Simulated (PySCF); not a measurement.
Job file and geometry (Å, from GFN2-xTB) of a spin–spin coupling run on `F[C@@H]1C[C@@H]2C[C@@H]21`, C$_{5}$H$_{7}$F, B3LYP/pcJ-1 indirect spin-spin coupling, non-relativistic, gas phase in PySCF; density fitting, a coarse starting grid and PySCF grid level 2 are the driver's defaults:

```
{"job": {"kind": "j", "xc": "B3LYP", "basis": "pcJ-1"}, "charge": 0, "multiplicity": 1}
F      0.967479     1.790234    -0.768966
C      0.892168     0.803574     0.189024
C      1.007482    -0.639210    -0.337879
C     -0.382494    -0.920835     0.224599
C     -1.356113     0.008479    -0.421943
C     -0.503818     0.506636     0.706504
H      1.621383     1.068394     0.958715
H      1.809514    -1.201781     0.132972
H      1.092541    -0.718091    -1.420538
H     -0.668293    -1.833225     0.718423
H     -1.169057     0.366563    -1.423279
H     -2.400124    -0.140523    -0.191442
H     -0.915055     0.910270     1.616082
```

**Question.** Write the output of this run.

**Answer.** 
```
coarse grid: 10856 points
cycle   1  E = -294.4206422280  dE =  8.927e-01  |g| = 5.588e-01  |ddm| = 2.925e+00
cycle   2  E = -294.3794909703  dE =  4.115e-02  |g| = 7.780e-01  |ddm| = 1.007e+00
cycle   3  E = -294.4789722952  dE = -9.948e-02  |g| = 6.392e-02  |ddm| = 5.873e-01
cycle   4  E = -294.4793455946  dE = -3.733e-04  |g| = 4.394e-02  |ddm| = 7.183e-02
cycle   5  E = -294.4797407906  dE = -3.952e-04  |g| = 5.838e-03  |ddm| = 3.729e-02
cycle   6  E = -294.4797467345  dE = -5.944e-06  |g| = 1.541e-03  |ddm| = 6.087e-03
final grid: 105248 points
cycle   7  E = -294.5323526072  dE = -1.322e-04  |g| = 7.890e-03  |ddm| = 2.349e-02
cycle   8  E = -294.5323372334  dE =  1.537e-05  |g| = 1.196e-02  |ddm| = 1.535e-02
cycle   9  E = -294.5323653988  dE = -2.817e-05  |g| = 7.887e-04  |ddm| = 9.130e-03
cycle  10  E = -294.5323654377  dE = -3.891e-08  |g| = 6.055e-04  |ddm| = 9.984e-04
cycle  11  E = -294.5323655031  dE = -6.547e-08  |g| = 4.050e-05  |ddm| = 4.566e-04
cycle  12  E = -294.5323655034  dE = -2.775e-10  |g| = 1.694e-05  |ddm| = 4.286e-05
converged SCF energy = -294.5323655034

Indirect spin-spin couplings (Hz)
  i      j    bonds     total        FC       PSO       DSO        SD
  0 F    1 C    1   -268.494  -304.716    16.290     0.874    19.057
  0 F    2 C    2     24.615    19.291     2.664    -0.060     2.719
  0 F    3 C    3     10.512    12.337    -1.001    -0.296    -0.528
  0 F    4 C    3      5.857     7.274    -1.411     0.005    -0.011
  0 F    5 C    2     28.717    21.747     4.089    -0.016     2.897
  0 F    6 H    2     62.323    59.694     7.172    -0.969    -3.574
  0 F    7 H    3     12.098    11.993     1.715    -1.540    -0.070
  0 F    8 H    3     13.080    12.026     1.081     0.257    -0.285
  0 F    9 H    4     16.847    16.697     1.782    -1.865     0.233
  0 F   11 H    4      3.179     3.606     1.045    -1.284    -0.188
  0 F   12 H    3      1.513     0.076     2.526    -1.241     0.152
  1 C    2 C    1     33.432    32.830     0.319     0.283         -
  1 C    3 C    2     -5.301    -5.305    -0.079     0.084         -
  1 C    4 C    2     -1.561    -1.536    -0.048     0.023         -
  1 C    5 C    1     42.942    43.128    -0.496     0.310         -
  1 C    6 H    1    166.731   166.128    -0.653     1.257         -
  1 C    7 H    2     -2.315    -2.462     0.154    -0.006         -
  1 C    8 H    2     -5.966    -6.234     0.310    -0.042         -
  1 C    9 H    3      8.131     8.218     0.340    -0.427         -
  1 C   10 H    3      7.113     7.130    -0.148     0.131         -
  1 C   11 H    3      4.496     4.537     0.420    -0.461         -
  1 C   12 H    2      2.480     2.551     0.099    -0.170         -
  2 C    3 C    1     36.617    35.997     0.370     0.250         -
  2 C    4 C    2      0.204     0.305    -0.107     0.005         -
  2 C    5 C    2     -4.365    -4.321    -0.090     0.046         -
  2 C    6 H    2     -0.539    -0.571     0.158    -0.126         -
  2 C    7 H    1    141.243   139.637     0.708     0.898         -
  2 C    8 H    1    144.178   142.705     0.512     0.961         -
  2 C    9 H    2      3.077     2.962     0.413    -0.298         -
  2 C   10 H    3      6.144     6.161    -0.141     0.124         -
  2 C   11 H    3      5.646     5.679     0.473    -0.507         -
  2 C   12 H    3      5.927     6.007     0.449    -0.528         -
  3 C    4 C    1     19.062    20.232    -1.393     0.223         -
  3 C    5 C    1      7.041     7.138    -0.342     0.245         -
  3 C    6 H    3      1.671     1.697     0.299    -0.326         -
  3 C    7 H    2     -2.562    -2.719     0.269    -0.112         -
  3 C    8 H    2     -3.806    -4.028     0.334    -0.113         -
  3 C    9 H    1    187.476   186.320     0.122     1.033         -
  3 C   10 H    2     -2.227    -2.345     0.377    -0.259         -
  3 C   11 H    2      0.612     0.628     0.227    -0.243         -
  3 C   12 H    2     -1.966    -2.094     0.534    -0.406         -
  4 C    5 C    1     17.033    17.916    -1.113     0.230         -
  4 C    6 H    3      3.760     3.799     0.500    -0.539         -
  4 C    7 H    3      8.512     8.521     0.519    -0.528         -
  4 C    8 H    3      6.243     6.189     0.019     0.034         -
  4 C    9 H    2      1.327     1.329     0.368    -0.370         -
  4 C   10 H    1    174.221   172.828     0.426     0.967         -
  4 C   11 H    1    163.425   161.816     0.743     0.866         -
  4 C   12 H    2      0.492     0.449     0.386    -0.344         -
  5 C    6 H    2      0.057     0.094     0.024    -0.060         -
  5 C    7 H    3      2.552     2.616     0.290    -0.354         -
  5 C    8 H    3      3.565     3.610     0.344    -0.389         -
  5 C    9 H    2     -2.194    -2.325     0.512    -0.381         -
  5 C   10 H    2     -2.636    -2.778     0.371    -0.229         -
  5 C   11 H    2     -0.553    -0.604     0.254    -0.203         -
  5 C   12 H    1    184.471   183.249     0.140     1.081         -
  6 H    7 H    3      9.651     9.652    -0.362     0.361         -
  6 H    8 H    3      2.732     2.813     2.134    -2.214         -
  6 H    9 H    4      0.920     1.027     1.416    -1.523         -
  6 H   10 H    4     -0.627    -0.484     1.875    -2.017         -
  6 H   11 H    4      0.405     0.488     1.945    -2.029         -
  6 H   12 H    3      4.219     4.277     0.251    -0.310         -
  7 H    8 H    2    -12.939   -13.098     2.450    -2.290         -
  7 H    9 H    3      4.101     4.164     0.395    -0.458         -
  7 H   10 H    4     -0.320    -0.221     1.701    -1.800         -
  7 H   11 H    4      1.816     1.882     1.960    -2.026         -
  8 H    9 H    3      0.131     0.211     1.785    -1.865         -
  8 H   10 H    4     -0.170    -0.242    -1.505     1.577         -
  8 H   11 H    4      0.538     0.608     1.499    -1.570         -
  8 H   12 H    4      0.853     0.960     2.329    -2.436         -
  9 H   10 H    3      1.541     1.596     2.492    -2.548         -
  9 H   11 H    3      5.971     6.067     0.450    -0.546         -
  9 H   12 H    3      4.304     4.411     1.109    -1.216         -
 10 H   11 H    2     -5.626    -5.804     2.998    -2.821         -
 10 H   12 H    3      1.289     1.344     2.419    -2.474         -
 11 H   12 H    3      6.862     6.934     0.359    -0.431         -
```

Size and cost of the density-fitted run: 232 basis functions, 34 s wall time on 1 thread of an Arm Neoverse V1, shared host.
